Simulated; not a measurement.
The cluster C₆H₁₁, relaxed as a doublet with UKS PBE0-D4/def2-SVP, starting from the GFN2-xTB geometry. Force threshold 0.02 eV/Å.

The relaxation made no stability test and no search for a lower SCF solution. Another isomer (doublet) lies 0.12 eV lower at PBE0-D4/def2-TZVP; other spin states weren't run for this one.

Start:

| atom | x (Å) | y (Å) | z (Å) |
| --- | --- | --- | --- |
| C1 | -0.780 | -1.110 | -0.213 |
| C2 | -1.601 | 0.079 | 0.105 |
| C3 | 0.428 | 0.884 | -0.821 |
| C4 | 1.367 | -0.593 | 1.007 |
| C5 | 0.649 | -0.557 | -0.339 |
| C6 | -0.862 | 1.339 | -0.128 |
| H7 | 1.278 | 1.525 | -0.592 |
| H8 | -1.429 | 2.055 | -0.734 |
| H9 | -2.614 | 0.033 | 0.455 |
| H10 | -1.096 | -1.564 | -1.165 |
| H11 | 1.236 | -1.125 | -1.065 |
| H12 | 2.348 | -0.130 | 0.929 |
| H13 | -0.635 | 1.853 | 0.818 |
| H14 | 0.280 | 0.885 | -1.902 |
| H15 | -0.860 | -1.896 | 0.544 |
| H16 | 1.502 | -1.620 | 1.342 |
| H17 | 0.790 | -0.060 | 1.760 |

Question: Estimate the energy that the relaxation releases and the steps that it takes.

Answer: 4.2 kJ/mol, in 4 steps; 17 s on 4 threads of Arm Neoverse V1 on a shared host. No frequencies were taken in this run, so the end may be a saddle point.

Question: Does the start keep its bonding?

Answer: By distances, no bond broke or formed. The bond that changes most is C2–H9, from 1.07 to 1.09 Å (atoms count from 1).

Question: Predict the relaxed structure.

Answer: 
```csv
atom,x (Å),y (Å),z (Å)
C1,-0.7796,-1.1176,-0.2306
C2,-1.6056,0.0765,0.1132
C3,0.4220,0.8765,-0.8352
C4,1.3641,-0.5844,1.0176
C5,0.6535,-0.5576,-0.3307
C6,-0.8538,1.3447,-0.1174
H7,1.2884,1.5337,-0.6596
H8,-1.4231,2.0895,-0.7030
H9,-2.6378,0.0299,0.4681
H10,-1.0929,-1.5543,-1.2028
H11,1.2526,-1.1329,-1.0560
H12,2.3610,-0.1200,0.9543
H13,-0.6128,1.8531,0.8395
H14,0.2442,0.8588,-1.9235
H15,-0.8659,-1.9395,0.5031
H16,1.4967,-1.6166,1.3784
H17,0.7889,-0.0398,1.7846
```
Bond lengths: 6 × C–C 1.49 to 1.54 Å; 11 × C–H 1.09 to 1.11 Å.
